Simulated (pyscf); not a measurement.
Cycloaddition: H₂C=CH–C(=CH₂)–CH₃ (SMILES C=CC(=C)C) + H₂C=CH–CH=CH₂ (SMILES C=CC=C) → C₉H₁₄ (SMILES C=C(C)C1CC=CCC1)

This saddle is not that of the usual Diels–Alder route: butadiene reacts in a twisted, s-trans-like form, which gives a strained ring with a trans C=C bond. Gas phase, singlet surface, charge 0. Bonds broken: none. Bonds formed: C1–C14, C2–C17. Structures and frequencies: ωB97X-D3(BJ)/def2-SVP in PySCF.

Transition state (Å):

```xyz
23

C      0.1851    -0.0683    -1.0028
C     -0.8642     0.5392    -0.2583
C     -1.8351    -0.2700     0.5137
C     -3.1931     0.3586     0.7165
C     -1.5375    -1.4752     1.0292
H      0.5664     0.5078    -1.8522
H      0.0674    -1.1348    -1.2183
H     -1.2518     1.4837    -0.6504
H     -3.6925     0.5173    -0.2541
H     -3.8436    -0.2678     1.3437
H     -3.1012     1.3492     1.1929
H     -0.5574    -1.9387     0.8863
H     -2.2759    -2.0432     1.6026
C      1.9275    -0.3774    -0.0298
C      1.9613     0.8018     0.7239
C      0.9601     0.9017     1.6914
C     -0.0656     1.7897     1.4216
H      1.6688    -1.3049     0.4951
H      2.6071    -0.5169    -0.8784
H      2.2929     1.7206     0.2221
H      0.7005     0.0035     2.2677
H     -0.9648     1.8261     2.0443
H      0.1431     2.6884     0.8301
```

One imaginary mode, 671i cm⁻¹; descent along it reached the two sides named, in the forms told below.

```
bond    change  reactant side (Å)  saddle  product side
------  ------  -----------------  ------  ------------
C1–C14   forms                4.0   2.019         1.588
C2–C17   forms                4.4   2.241         1.609
```

Electronic energies relative to the separated reactants (kcal/mol). The reaction energy is that of the relaxed cis-cyclohexene product, and the reverse barrier is the saddle's height over it, though this saddle doesn't lead there directly:

| level | barrier | reaction energy | reverse barrier |
|---|---|---|---|
| ωB97X-D3(BJ)/def2-TZVP | 40.3 | -45.7 | 85.9 |
| PBE/def2-TZVP | 35.1 | -33.3 | 68.5 |
| r²SCAN/def2-TZVP | 34.5 | -37.3 | 71.8 |
| B3LYP-D3(BJ)/def2-TZVP | 38.4 | -33.4 | 71.8 |
| PBE0-D3(BJ)/def2-TZVP | 33.7 | -45.4 | 79.1 |
| M06-2X/def2-TZVP | 39.1 | -40.6 | 79.7 |
| ωB97M-D3(BJ)/def2-TZVP | 40.4 | -40.8 | 81.2 |
| HF/def2-TZVP | 75.0 | -25.5 | 100.5 |

With ωB97M-D3(BJ)/def2-TZVP energies and thermal terms (ideal gas, 1 atm, RRHO with modes under 100 cm⁻¹ raised to 100, one conformer, R ln 2 for chiral ones without a mode under 150 cm⁻¹), in kcal/mol:

```json
[
 {"T (K)": "298", "ΔH‡": "41.1", "ΔG‡": "55.1", "ΔH": "-36.4", "ΔG": "-21.4"},
 {"T (K)": "600", "ΔH‡": "41.3", "ΔG‡": "69.2", "ΔH": "-36.9", "ΔG": "-6.0"},
 {"T (K)": "900", "ΔH‡": "41.8", "ΔG‡": "83.0", "ΔH": "-36.5", "ΔG": "+9.4"},
 {"T (K)": "1200", "ΔH‡": "42.4", "ΔG‡": "96.7", "ΔH": "-35.7", "ΔG": "+24.6"}
]
```

On the product side the descent ends in the trans-cyclohexene form, 56.7 kcal/mol over the cis form and 29.3 kcal/mol under the saddle at ωB97X-D3(BJ). H₂C=CH–C(=CH₂)–CH₃ lies 12.0 kcal/mol over its isomer cyclic C₅H₈ (SMILES C1=CCCC1) (electronic energy, ωB97M-D3(BJ)). The usual route, with butadiene s-cis, leads straight to the cis ring over a lower saddle, which was not computed here.
